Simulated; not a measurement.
Input file for the program: SC-NEVPT2 on SA-CASSCF(6,6)/cc-pVTZ on CH2 (SMILES [CH2]), 2S+1 = 3, a spin state set in the input, which need not be the lowest.

Input:
```yaml
crystal:
  periodic: [false, false, false]
  atoms:
    - {symbol: C, position_ang: [-0.00073440, 0.17502668, 0.00000000]}
    - {symbol: H, position_ang: [-0.86001445, -0.52869783, 0.00000000]}
    - {symbol: H, position_ang: [0.86442082, -0.52146225, 0.00000000]}
basis:
  gaussian:
    orbitals: cc-pVTZ
magnetization: {spin_polarized: false, initial_magnetization: 2}
correlation: {method: sc_nevpt2, electrons: outside_noble_gas, active_space: {window: {electrons: 6, orbitals: 6}, states: [{multiplicity: 1, weights: [1]}, {multiplicity: 3, weights: [1]}]}}
output: {orbitals: {seedname: ./end}}
```

It printed:

```
Functional definition: HF
[...]
integrals: 0.02 GiB planned
716 factors; integrals over basis functions are off by at most 1.3e-7 eV
mean field: 0.09 GiB planned
mean field evaluation 1: about -1058.1900 eV, gradient 9.8e0 eV
mean field evaluation 2: about -1058.1902 eV, gradient 9.8e0 eV
mean field evaluation 4: about -1058.9386 eV, gradient 5.8e-1 eV
mean field evaluation 8: about -1058.9425 eV, gradient 3.8e-4 eV
mean field -1058.94247311 eV, -38.9154181097 hartree, gradient 2.2e-6 eV, S^2 2.000000; 0 other end points of the search recorded, 0 dependent functions left out
reference -1058.94247311 eV, -38.9154181097 hartree; 5, 3 occupied and 53, 55 virtual orbitals, 716 factors
configuration interaction: 0.08 GiB planned
configuration interaction: 0.00 GiB planned
state -1059.79218566 eV, -38.9466444701 hartree
state -1059.79218566 eV, -38.9466444701 hartree; corrected -1062.28125707 eV, -39.0381161573 hartree
configuration interaction: 0.00 GiB planned
state -1059.94019437 eV, -38.9520836899 hartree
state -1059.94019437 eV, -38.9520836899 hartree; corrected -1062.24688749 eV, -39.0368530984 hartree
Total energy: -1062.26407228 eV, -39.0374846279 hartree
```

Self-consistency was reached. The last total energy is the mean of the averaged states.

Cost: very roughly 1.2 core-seconds.
